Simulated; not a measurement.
System: hcp Ru. Method: HSE06 (plane waves, PAW).

An unreconstructed slab of the (11-20) face, held at its r²SCAN geometry and not relaxed under HSE06, has 16 atoms, two equal faces of 19.967 Å² each and an energy of -94074.9905 eV. A bulk cell of 4 atoms with the same orientation and in-plane k mesh has -23521.2044 eV. Energies are extrapolated to zero smearing.

Run with plane-wave cutoff 500 eV, 6×6×1 k mesh (along the axes of the cell as run), Fermi–Dirac smearing 0.1 eV, scalar-relativistic PAW data made under PBE.

Worked out: γ = (E_slab − N E_bulk per atom)/2A = [-94074.9905 − 16 × (-23521.2044/4)]/(2 × 19.967) = 0.2461 eV/Å². With 16.022 J/m² per eV/Å² this is 3.94 J/m², or 4.91 eV per surface cell and face.

Note: exact exchange on metals is sensitive to the k mesh and can open a false gap; the run warned that the count of filled bands differs between k points; the run warned that its SCF threshold was loose for the stress; the run warned that its exchange threshold was loose for the stress.

The program is an electronic-structure code.
